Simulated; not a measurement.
`C1CC1C1CC1` + `CF` → `FCC1CC1` + `C1CC1`  (formal exchange of groups at a C–C bond)

Calculated with an electronic-structure code (gas phase, PBE0-D4/def2-TZVP geometries, no zero-point term in ΔE). CCSD(T)/CBS adds triple-zeta CCSD(T) − MP2 to the extrapolated MP2 energy (def2 sets, frozen cores). This one scheme is used for every species. Functionals use def2-TZVPP. B3LYP here is the variant with VWN-RPA as its local correlation; programs differ in this. HSE06 is defined as in plane-wave codes. Each species was taken in one conformer, which may not be the lowest.

```tsv
level	ΔE (kcal/mol)	difference from CCSD(T)/CBS
LDA (SPW92)	-3.2	-1.1
PBE-D4	-2.6	-0.5
revPBE-D4	-2.0	0.1
BLYP-D4	-2.3	-0.2
r2SCAN-D4	-2.9	-0.8
B97M-V	-2.8	-0.7
PBE0-D4	-2.5	-0.4
r2SCANh-D4	-2.9	-0.8
r2SCAN0-D4	-2.8	-0.7
HSE06-D4	-2.5	-0.4
BHLYP-D4	-2.4	-0.3
CAM-B3LYP-D4	-2.8	-0.7
ωB97X-V	-2.8	-0.7
ωB97M-V	-2.8	-0.7
PBE-QIDH	-2.5	-0.4
revPBE	-3.4	-1.3
BLYP	-3.6	-1.5
r2SCAN	-3.3	-1.2
PBE0	-3.2	-1.1
B3LYP	-3.5	-1.4
r2SCANh	-3.2	-1.1
r2SCAN0	-3.2	-1.1
HSE06	-3.2	-1.1
BHLYP	-3.4	-1.3
CAM-B3LYP	-3.5	-1.4
LC-ωPBE	-3.3	-1.2
RPA@PBE/def2-TZVPP	-2.0	0.1
HF/def2-SVP	-3.2	-1.1
MP2/def2-SVP	-1.4	0.7
CCSD(T)/def2-SVP	-2.0	0.1
HF/def2-TZVPP	-3.4	-1.3
MP2/def2-TZVPP	-1.5	0.6
SCS-MP2/def2-TZVPP	-1.8	0.3
CCSD/def2-TZVPP	-2.4	-0.3
CCSD(T)/def2-TZVPP	-2.2	-0.1
HF/def2-QZVPP	-3.3	-1.2
MP2/def2-QZVPP	-1.4	0.7
SCS-MP2/def2-QZVPP	-1.7	0.4
MP2/CBS(def2)	-1.4	0.7
CCSD/CBS(def2)	-2.3	-0.2
CCSD(T)/CBS	-2.1	0
```

(1) What do rigid-rotor, harmonic-oscillator terms from PBE0-D4/def2-TZVP frequencies (298.15 K, 1 bar) make of the CCSD(T)/CBS value? (Estimate.)

Largest T1 diagnostic among the species: 0.009.

Answers

(1) Computed: ΔZPE = +0.6 kcal/mol, ΔH = -1.8 kcal/mol, ΔS = 0 J/(mol·K), ΔG = -1.8 kcal/mol.

Leaving LDA and LC-ωPBE aside and taking each functional with its dispersion term where it has one, the values spread over 1.0 kcal/mol, from r2SCAN-D4 to revPBE-D4. In def2-TZVPP, CCSD(T) changes the Hartree–Fock value by +1.1 kcal/mol (the triples alone add +0.2 kcal/mol) and MP2 changes it by +1.8 kcal/mol.

CCSD(T)/CBS has its own doubt, a few kJ/mol and more with outer-core shells, so smaller differences from it don't rank the levels.

Wall times of runs on species here (5 to 16 atoms): HSE06-D4/def2-TZVPP single point (2 runs), 0.65 to 2.5 s each on 2 threads; B3LYP-D4/def2-TZVPP single point (4 runs), 0.8 to 9 s each on 2 to 4 threads, plus one NVIDIA H100 GPU for one of the runs; LC-wPBE/def2-TZVPP single point (2 runs), 2 to 12 s each on 2 to 4 threads, plus one NVIDIA H100 GPU for one of the runs; PBE0-D4/def2-TZVP vibrational analysis (4 runs), 7.5 s to 2.3 min each on 2 to 4 threads, plus one NVIDIA H100 GPU for one of the runs. They ran on AMD EPYC 7R13 or Arm Neoverse V1 (where recorded). Some hosts and some GPUs were shared with other jobs. The program was a development build.
